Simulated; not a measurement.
H$_{4}$Si, triplet, at a square-planar GFN2-xTB geometry, not the tetrahedral one of ground-state silane (a higher spin typed on purpose: for a closed-shell molecule this is an excited state). Base run: the program with SVWN5/6-31G**.

Input for the program:
Input:
```yaml
crystal:
  periodic: [false, false, false]
  atoms:
    - {symbol: Si, position_ang: [-0.00000000, -0.00000000, -0.00000000]}
    - {symbol: H, position_ang: [0.21636537, 1.47416717, -0.01722191]}
    - {symbol: H, position_ang: [-1.34501321, 0.20450964, 0.60777848]}
    - {symbol: H, position_ang: [1.34501321, -0.20450964, -0.60777848]}
    - {symbol: H, position_ang: [-0.21636537, -1.47416717, 0.01722191]}
basis:
  gaussian:
    orbitals: 6-31G__.json
hamiltonian:
  xc: {name: SVWN5}
magnetization: {spin_polarized: true, initial_magnetization: 2}
```
The basis file holds 6-31G** in the JSON format of the Basis Set Exchange.

Variants of this job, named by their change:

| change | ΔE vs base (kcal/mol) | <S^2> |
|---|---|---|
| base | 0.000 | 2.001 |
| charge = -1; multiplicity = 2; reference = restricted open-shell | -37.75 | 0.750 |
| charge = 1; multiplicity = 4 | ___ | ___ |
| charge = 1; multiplicity = 2 | 188.4 | 0.753 |
| charge = 0; multiplicity = 7 | ___ | ___ |
| reference = restricted open-shell | 0.245 | 2.000 |
| charge = 0; multiplicity = 5; reference = restricted open-shell | 193.0 | 6.000 |
| charge = 1; multiplicity = 4; reference = restricted open-shell | 293.9 | 3.750 |
| charge = -1; multiplicity = 2 | -38.03 | 0.752 |
| charge = 0; multiplicity = 1 | -4.14 | 0.000 |
| charge = 0; multiplicity = 5 | 192.1 | 6.003 |
| charge = 2; multiplicity = 3 | ___ | ___ |
| charge = 2; multiplicity = 3; reference = restricted open-shell | ___ | 2.000 |

Task: Fill in the missing entries.

Result: 
- charge = 1; multiplicity = 4, ΔE vs base (kcal/mol): 293.2
- charge = 1; multiplicity = 4, <S^2>: 3.753
- charge = 0; multiplicity = 7, ΔE vs base (kcal/mol): 457.8
- charge = 0; multiplicity = 7, <S^2>: 12.001
- charge = 2; multiplicity = 3, ΔE vs base (kcal/mol): 657.8
- charge = 2; multiplicity = 3, <S^2>: 2.006
- charge = 2; multiplicity = 3; reference = restricted open-shell, ΔE vs base (kcal/mol): 659.0

All states are at the same square-planar geometry, so the differences are vertical; the singlet lies much lower when tetrahedral. Another spin state of an ion may lie lower. Anions depend strongly on diffuse functions, and one that lies above the neutral species isn't bound at this level. A row whose <S^2> is well above S(S+1) is a mixture of spin states.
